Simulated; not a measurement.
Input for the program: R-BLYP/def2-TZVPP on C2H7N (SMILES CCN), a point of a torsion scan.

Input:
```yaml
crystal:
  periodic: [false, false, false]
  atoms:
    - {symbol: C, position_ang: [1.06145318, 0.44771683, -0.00907559]}
    - {symbol: C, position_ang: [-0.09201819, -0.52862637, -0.21400202]}
    - {symbol: N, position_ang: [-1.40633650, 0.11092894, -0.11552637]}
    - {symbol: H, position_ang: [2.01246809, -0.07773063, -0.04876974]}
    - {symbol: H, position_ang: [1.05911376, 1.21477842, -0.78271509]}
    - {symbol: H, position_ang: [0.97373760, 0.93131365, 0.96148758]}
    - {symbol: H, position_ang: [-0.04474899, -1.30097190, 0.56433753]}
    - {symbol: H, position_ang: [0.02199987, -1.03053181, -1.18033810]}
    - {symbol: H, position_ang: [-1.30144665, 1.10081528, 0.07570863]}
    - {symbol: H, position_ang: [-1.91868537, 0.02947203, -0.98535581]}
basis:
  gaussian:
    orbitals: def2-TZVPP
hamiltonian:
  xc: {name: BLYP}
scf: {lower_state_search: off}
```

Output:

```
WARN dft: RAYON_NUM_THREADS=2 ignored (pool sized by the plan → 2); use --threads N
Functional definition: BLYP
these checks for a lower state are left out or cut short: stability, starts, cluster_reference, orbital_swaps, neighbouring_geometries, increment
integrals: 0.07 GiB planned
928 factors; their error is unknown
mean field: 0.71 GiB planned
mean field evaluation 1: about -3662.1501 eV, gradient 8.4e1 eV
mean field evaluation 2: about -3621.6956 eV, gradient 1.5e2 eV
mean field evaluation 4: about -3677.2761 eV, gradient 1.4e1 eV
mean field evaluation 8: about -3677.6988 eV, gradient 2.6e-1 eV
mean field evaluation 16: about -3677.6702 eV, gradient 2.1e-4 eV
mean field -3677.67017318 eV, -135.1518860502 hartree, gradient 2.0e-6 eV, S^2 0.000000; 0 other end points of the search recorded, 0 dependent functions left out
reference -3677.67050425 eV, -135.1518982164 hartree; 13, 13 occupied and 178, 178 virtual orbitals, 928 factors
Total energy: -3677.67050425 eV, -135.1518982164 hartree
Checks for a lower state left out: stability, starts, cluster_reference, orbital_swaps, neighbouring_geometries, increment
```

The calculation finished and met its thresholds.

Cost: roughly 1.2 core-seconds.
